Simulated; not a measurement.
System: rock-salt SrS. Method: PBE0 (plane waves, PAW).

Run with plane-wave cutoff 460 eV, 8×8×8 k mesh, Fermi–Dirac smearing 0.01 eV, scalar-relativistic PAW data made under PBE.

Properties against volume:

| V (Å³/atom) | P (GPa) | direct gap at Γ (eV) | smallest gap on the k mesh (eV) |
|---|---|---|---|
| 26.093 | 2.93 | 5.642 | 4.042 |
| 26.780 | 1.35 | 5.483 | 4.101 |
| 27.219 | 0.45 | 5.387 | 4.136 |
| 28.153 | -1.24 | 5.190 | 4.202 |
| 28.840 | -2.30 | 5.054 | 4.244 |

The fundamental gap (4.15 eV at the equilibrium volume, on the SCF mesh) lies elsewhere than Γ–Γ.

Spin–orbit coupling is not included.
